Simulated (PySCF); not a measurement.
3-chloropentane, C5H11Cl

Geometry (Å), atoms numbered from 1 in this order:
```xyz
17

C    -3.1320    1.1564   -0.6787
C    -1.8364    0.3648   -0.7036
C    -0.5824    1.2031   -0.8835
Cl   -0.6509    2.0595   -2.4808
C     0.7000    0.3933   -0.7972
C     1.9758    1.2136   -0.8669
H    -3.9976    0.4923   -0.5388
H    -3.2712    1.7067   -1.6204
H    -3.1358    1.8905    0.1429
H    -1.7167   -0.1892    0.2443
H    -1.8644   -0.3940   -1.5039
H    -0.5641    2.0162   -0.1394
H     0.6859   -0.3655   -1.5977
H     0.6628   -0.1624    0.1566
H     2.0236    1.9484   -0.0474
H     2.0334    1.7660   -1.8160
H     2.8640    0.5691   -0.7914
```

Method used: TDDFT CAM-B3LYP/def2-TZVPD excited states, vertical, gas phase in PySCF 2.14.0. Geometry: PBE0-D3(BJ)/def2-SVP.

Singlets 5 and 6 lie within 0.01 eV of each other, so their separate moments and overlaps can depend on how they mix.

(1) Give the one- and two-photon strengths of the lowest singlets.

## Answers

(1) δ for parallel linear polarisation; σ at the peak of a Lorentzian of half width 0.1 eV, single beam; Ω is circular over linear.
```
state  E (eV)      f  photon λ (nm)  δ (au)  σ (GM)     Ω                                    main
   S1    7.20  0.003            344    5.22    0.10  1.05      HOMO→LUMO+1 0.43, HOMO→LUMO+4 0.19
   S2    7.23  0.003            343    5.34    0.10  1.50  HOMO−1→LUMO+1 0.43, HOMO−1→LUMO+4 0.18
   S3    7.92  0.021            313    56.7    1.30  0.61        HOMO→LUMO 0.72, HOMO→LUMO+3 0.11
   S4    7.94  0.027            312    4.16    0.10  1.50    HOMO−1→LUMO 0.77, HOMO−1→LUMO+5 0.11
   S5    8.41  0.054            295      79    2.05  0.25      HOMO→LUMO+3 0.69, HOMO→LUMO+4 0.16
   S6    8.41  0.001            295    14.1    0.37  1.50  HOMO−1→LUMO+3 0.75, HOMO−1→LUMO+4 0.14
```

Among these, the strongest one-photon state is S5, the strongest two-photon state S5, with a dipole change of 3.6 D (relaxed, norm of the difference vector).

Timing: the PySCF run behind this (17 atoms in its input) took 1.9 min of wall time on one thread of Arm Neoverse V1. The host was shared with other jobs.
